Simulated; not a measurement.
Input file for the program: R-SVWN5/def2-TZVPPD on C4H6 (SMILES C=CC=C) with ghost functions. Files ending in .json are basis or fitting sets from the Basis Set Exchange.

Input:
```yaml
crystal:
  periodic: [false, false, false]
  atoms:
    - {symbol: C, position_ang: [-1.69383132, -0.65974800, 3.13185021]}
    - {symbol: C, position_ang: [-0.73194702, 0.25647584, 3.00174626]}
    - {symbol: C, position_ang: [0.68848169, -0.04060745, 3.07234231]}
    - {symbol: C, position_ang: [1.65096097, 0.86446566, 2.88240259]}
    - {symbol: H, position_ang: [-1.45816214, -1.70191412, 3.31383859]}
    - {symbol: H, position_ang: [-2.74093627, -0.39665518, 3.06807779]}
    - {symbol: H, position_ang: [-1.00022610, 1.29310728, 2.81864523]}
    - {symbol: H, position_ang: [0.95650522, -1.07233414, 3.28164306]}
    - {symbol: H, position_ang: [2.69815995, 0.60022856, 2.93952647]}
    - {symbol: H, position_ang: [1.41552120, 1.90109330, 2.67087578]}
basis:
  gaussian:
    orbitals: def2-TZVPPD.json
    ghost_atoms:
      - {symbol: O, position_ang: [0.01108668, -0.48708049, -0.14963057]}
      - {symbol: H, position_ang: [-0.72461800, -0.57597182, 0.46702976]}
      - {symbol: H, position_ang: [0.73591533, -0.17960363, 0.40665172]}
hamiltonian:
  xc: {name: SVWN5}
scf: {lower_state_search: off}
```

Output:

```
WARN dft: RAYON_NUM_THREADS=1 ignored (pool sized by the plan → 1); use --threads N
Functional definition: SVWN5
these checks for a lower state are left out or cut short: stability, starts, cluster_reference, orbital_swaps, neighbouring_geometries, increment
integrals: 0.25 GiB planned
1336 factors; their error is unknown
mean field: 2.04 GiB planned
mean field evaluation 1: about -4192.5422 eV, gradient 7.4e1 eV
mean field evaluation 2: about -4172.1664 eV, gradient 1.1e2 eV
mean field evaluation 4: about -4205.4121 eV, gradient 1.8e1 eV
mean field evaluation 8: about -4206.2182 eV, gradient 5.1e-2 eV
mean field evaluation 16: about -4206.1812 eV, gradient 7.8e-5 eV
mean field -4206.18118039 eV, -154.5743073273 hartree, gradient 3.9e-6 eV, S^2 0.000000; 0 other end points of the search recorded, 0 dependent functions left out
reference -4206.18123300 eV, -154.5743092608 hartree; 15, 15 occupied and 309, 309 virtual orbitals, 1336 factors
Total energy: -4206.18123300 eV, -154.5743092608 hartree
Checks for a lower state left out: stability, starts, cluster_reference, orbital_swaps, neighbouring_geometries, increment
```

Self-consistency was reached.

Cost: very roughly 2.0 core-seconds.
